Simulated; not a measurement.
Input file for the program: R-SVWN5/def2-TZVPPD on C2H3N (SMILES CC#N). Files ending in .json are basis or fitting sets from the Basis Set Exchange.

Input:
```yaml
crystal:
  periodic: [false, false, false]
  atoms:
    - {symbol: C, position_ang: [-0.19348595, 0.62174329, 5.28912742]}
    - {symbol: C, position_ang: [0.00619645, 0.53621257, 3.85188832]}
    - {symbol: N, position_ang: [0.16364324, 0.46793382, 2.71628233]}
    - {symbol: H, position_ang: [0.71504433, 0.98132805, 5.77258450]}
    - {symbol: H, position_ang: [-1.00852823, 1.31009151, 5.51342593]}
    - {symbol: H, position_ang: [-0.44136327, -0.36081315, 5.69110277]}
basis:
  gaussian:
    orbitals: def2-TZVPPD.json
hamiltonian:
  xc: {name: SVWN5}
scf: {lower_state_search: off}
```

The head of its log:

```
WARN dft: RAYON_NUM_THREADS=1 ignored (pool sized by the plan → 1); use --threads N
Functional definition: SVWN5
these checks for a lower state are left out or cut short: stability, starts, cluster_reference, orbital_swaps, neighbouring_geometries, increment
integrals: 0.04 GiB planned
704 factors; their error is unknown
mean field: 0.48 GiB planned
mean field evaluation 1: about -3572.9810 eV, gradient 6.4e1 eV
mean field evaluation 2: about -3561.5026 eV, gradient 9.1e1 eV
```

Problem. Give the final energy of this run.

Solution. -131.6276 hartree.
